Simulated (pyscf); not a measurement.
PySCF, gas phase, ωB97X-D3(BJ)/def2-SVP geometries.

For H₂S + Cl–Ge(Cl)(Cl)–Cl → HS–Ge(Cl)(Cl)–Cl + hydrogen chloride (HCl), a four-centre exchange (singlet surface; H–S, Cl–Ge broken, Ge–S, Cl–H formed), PBE/def2-TZVP gives ΔE‡ = 25.1 kcal/mol and ΔE = +3.8 kcal/mol (zero: the separated reactants). In which direction and how far do r²SCAN/def2-TZVP, B3LYP-D3(BJ)/def2-TZVP, ωB97M-D3(BJ)/def2-TZVP move these?

r²SCAN: ΔE‡ = 27.2 kcal/mol, ΔE = +4.3 kcal/mol; B3LYP-D3(BJ): ΔE‡ = 29.0 kcal/mol, ΔE = +4.0 kcal/mol; ωB97M-D3(BJ): ΔE‡ = 33.5 kcal/mol, ΔE = +4.4 kcal/mol. PBE's barrier lies under all of them, by about 2 to 8 kcal/mol. Its reaction energy also lies under all of them, but by no more than about 0.6 kcal/mol. One saddle was located; it need not be the lowest between these sides. Elements up to Kr have no core potential and no relativistic terms here.
